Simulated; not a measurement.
The input, for the program:

```yaml
crystal:
  periodic: [false, false, false]
  atoms:
    - {symbol: B, position_ang: [0.000000, 0.000000, 0.000000]}
    - {symbol: O, position_ang: [0.000000, 0.000000, 1.403204]}
basis:
  gaussian: {orbitals: def2-SVPD, fitting: {mean_field: def2-universal-jkfit}}
magnetization: {spin_polarized: true, initial_magnetization: 5}
correlation: {method: bccd_t, electrons: outside_noble_gas}
scf: {lower_state_search: off}
output: {forces: true}
```

```sh
$ dft run in.yaml --threads 1 --pin off --events-out ev --progress --plain --max-ram 2393MiB
```

Output:

```
these checks for a lower state are left out or cut short: starts, cluster_reference, orbital_swaps, neighbouring_geometries, increment
152 factors; integrals over basis functions are off by at most 2.4e-1 eV
mean field evaluation 1: about -2692.0826 eV, gradient 2.2e1 eV
mean field evaluation 2: about -2696.1645 eV, gradient 1.0e1 eV
mean field evaluation 4: about -2697.0016 eV, gradient 1.2e0 eV
mean field evaluation 8: about -2697.0199 eV, gradient 9.6e-7 eV
mean field -2697.01986347 eV, -99.1136518766 hartree, gradient 9.6e-7 eV, S^2 8.758158; 0 other end points of the search recorded, 0 dependent functions left out
2 core orbitals not correlated: weight in the atoms' cores, before any rotation towards them, 1.000 or more for the frozen orbitals, at most 0.000 for the correlated occupied ones
reference -2697.01986347 eV, -99.1136518766 hartree; 7, 2 occupied and 34, 39 virtual orbitals, 152 factors
second order -3.45381282 eV of doubles, -0.00000000 eV of singles
cycle   1  -3.91526919 eV  change   -4.6e-1 eV  update   4.1e-2
cycle   2  -4.05659005 eV  change   -1.4e-1 eV  update   1.6e-2
cycle   3  -4.07240327 eV  change   -1.6e-2 eV  update   6.2e-3
cycle   4  -4.07188103 eV  change    5.2e-4 eV  update   2.7e-3
cycle   5  -4.07348422 eV  change   -1.6e-3 eV  update   9.6e-4
cycle   6  -4.07357894 eV  change   -9.5e-5 eV  update   3.2e-4
cycle   7  -4.07359861 eV  change   -2.0e-5 eV  update   1.2e-4
cycle   8  -4.07360499 eV  change   -6.4e-6 eV  update   4.3e-5
cycle   9  -4.07359564 eV  change    9.4e-6 eV  update   1.2e-5
cycle  10  -4.07359947 eV  change   -3.8e-6 eV  update   5.3e-6
cycle  11  -4.07360044 eV  change   -9.7e-7 eV  update   2.4e-6
cycle  12  -4.07360056 eV  change   -1.2e-7 eV  update   1.1e-6
perturbative correction -0.06944410 eV, -0.0025520238 hartree
the calculation of the forces begins
Total energy: -2701.16290813 eV, -99.2659059599 hartree
Atom 0 at     0.000000     0.000000     0.000000 Å, force     0.000000    -0.000000    -9.104190 eV/Å
Atom 1 at     0.000000     0.000000     1.403204 Å, force    -0.000000     0.000000     9.104190 eV/Å
Dipole moment:    -0.000000     0.000000     0.679014 e Å
Checks for a lower state left out: starts, cluster_reference, orbital_swaps, neighbouring_geometries, increment
```

Forces (eV/Å):
```
B    0.000  0.000 -9.104
O    0.000  0.000  9.104
```

Ran on 1 thread of Arm Neoverse V1, shared host: 2.3 s wall, 0.13 GiB peak host memory.
